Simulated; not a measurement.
A nudged elastic band was laid between two geometries of CH5Al + H4Si (12 atoms, charge 0, multiplicity 1).

Method: RKS PBE0-D4/6-31G* in the program.

```json
{"movable images": "7", "climbing image": "yes", "spring": "5.0 eV/Å²", "optimiser": "quadratic models (default)", "start path": "through a guess of the saddle point", "force threshold": "0.05 eV/Å", "iteration limit": "60", "end points": "relaxed"}
```

Image 0:

```xyz
12
Properties=species:S:1:pos:R:3
Al -0.104 0.196 0.137
H 0.113 1.096 1.441
H 1.199 -0.440 -0.553
C -1.829 0.145 -0.803
H -2.680 0.178 -0.113
H -1.927 1.016 -1.466
H -1.935 -0.745 -1.434
Si 0.284 -2.771 1.012
H 0.047 -3.135 -0.405
H 1.723 -2.650 1.339
H -0.393 -3.733 1.922
H -0.393 -1.451 1.300
```

Image 8:

```xyz
12
Properties=species:S:1:pos:R:3
Al -0.015 -0.597 -0.251
H -0.015 0.701 1.680
H 1.255 0.339 -0.511
C -1.796 -0.039 -0.864
H -2.605 -0.440 -0.243
H -1.901 1.052 -0.900
H -1.972 -0.409 -1.884
Si 0.322 -2.847 0.688
H -0.034 -3.909 -0.305
H 1.726 -3.119 1.126
H -0.550 -3.092 1.881
H -0.308 0.067 1.958
```

Problem. Which bonds break or form, and what moves?

Solution. Bonds broken: Al1–H2, Si8–H12. Bonds formed: Al1–Si8, H2–H12. CH5Al + H4Si becomes CH7AlSi + H2.

Problem. Give the energies along the band, and the barrier.

Solution. The forces met the threshold. The highest image is number 5 of 0 to 8, 26.5 kcal/mol above the first end and 22.0 kcal/mol above the last; the last end lies 4.5 kcal/mol above the first. A vibrational analysis at the climbing image gives one clearly imaginary mode, 1178i cm⁻¹: a first-order saddle point. The orbitals stay closed-shell, which can raise the energy where a bond breaks towards radicals; this wasn't checked here.

```csv
image,path coordinate (Å),energy (kcal/mol),Al1–H2 (Å),Si8–H12 (Å),Al1–Si8 (Å)
0,0.00,0.0,1.60,1.51,3.12
1,0.52,0.1,1.60,1.51,3.13
2,1.05,0.3,1.60,1.51,3.18
3,1.57,1.7,1.60,1.50,3.12
4,2.09,10.7,1.61,1.57,2.87
5,2.61,26.5,1.72,1.90,2.63
6,3.31,9.1,2.06,2.49,2.45
7,4.01,4.5,2.31,3.06,2.46
8,4.70,4.5,2.33,3.24,2.46
```

Problem. What is the geometry of the highest image?

Solution. 
```xyz
12
Properties=species:S:1:pos:R:3
Al -0.026 -0.131 -0.079
H 0.024 0.329 1.580
H 1.427 0.142 -0.644
C -1.851 -0.009 -0.779
H -2.584 -0.323 -0.028
H -2.096 1.018 -1.073
H -1.982 -0.647 -1.661
Si 0.239 -2.573 0.862
H 0.130 -3.254 -0.465
H 1.557 -2.936 1.456
H -0.843 -3.126 1.728
H 0.110 -0.783 1.480
```

Problem. What are the harmonic wavenumbers there?

Solution. 1178i, 77, 104, 106, 275, 320, 413, 448, 532, 622, 664, 738, 743, 834, 920, 924, 939, 1118, 1272, 1483, 1488, 1568, 1827, 1968, 2219, 2245, 2259, 3070, 3157, 3161 cm⁻¹.

The run took 7.5 min on 1 thread of Arm Neoverse V1, on a shared host, peak memory 0.14 GiB.
